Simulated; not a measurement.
in.yaml

```yaml
crystal:
  periodic: [false, false, false]
  atoms:
    - {symbol: Si, position_ang: [0.000000, 0.000000, 0.249400]}
    - {symbol: Be, position_ang: [0.000000, 0.000000, -1.829800]}
    - {symbol: H, position_ang: [0.000000, 0.000000, 1.580400]}
basis:
  gaussian: {orbitals: def2-mTZVP}
magnetization: {spin_polarized: true, initial_magnetization: 3}
correlation: {method: mp2, electrons: all}
```

```sh
$ dft run in.yaml --threads 1 --pin off --events-out ev --progress --plain --max-ram 2393MiB
```

Output:

```
364 factors; integrals over basis functions are off by at most 7.0e-4 eV
mean field evaluation 1: about -8271.5622 eV, gradient 7.5e0 eV
mean field evaluation 2: about -8271.5657 eV, gradient 7.5e0 eV
mean field evaluation 4: about -8272.9286 eV, gradient 1.6e0 eV
mean field evaluation 8: about -8273.0228 eV, gradient 3.6e-3 eV
mean field -8273.02275432 eV, -304.0279785650 hartree, gradient 5.2e-6 eV, S^2 3.786368; 0 other end points of the search recorded, 0 dependent functions left out
reference -8273.02275432 eV, -304.0279785650 hartree; 11, 8 occupied and 25, 28 virtual orbitals, 364 factors
second order -3.04464949 eV of doubles, -0.00000000 eV of singles
Total energy: -8276.06740381 eV, -304.1398673701 hartree
```

Ran on 1 thread of Arm Neoverse V1, shared host: 0.24 s wall, 0.07 GiB peak host memory.
